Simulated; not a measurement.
**How the Voigt–Reuss–Hill shear modulus of tetradymite Bi2Se3 moves with the method**

No measured modulus is used here.

Task: Put these levels in order of the Voigt–Reuss–Hill shear modulus that they give for tetradymite Bi2Se3, smallest first: LDA at the measured cell, PBE, PBE-D3(BJ)+SOC.

Result: PBE (7.91 GPa), LDA (19.2 GPa), PBE-D3(BJ)+SOC (23.6 GPa)

Unless a cell is named, each level is at its own relaxed cell (PBE 31.88, PBE-D3(BJ)+SOC 28.05 Å³/atom).

Density-functional levels without +SOC have no spin–orbit coupling. PBE: the cell comes from a level without a dispersion term, which matters for the spacing of layers, chains or molecules. Values are at the level's own equilibrium cell; LDA at the measured cell, where it is under a tension of 1.4 to 1.6 GPa, so its place in this order needn't hold at its own cell. The program's density-functional and Hartree–Fock values are scalar-relativistic unless marked +SOC, with PAW data made under PBE.
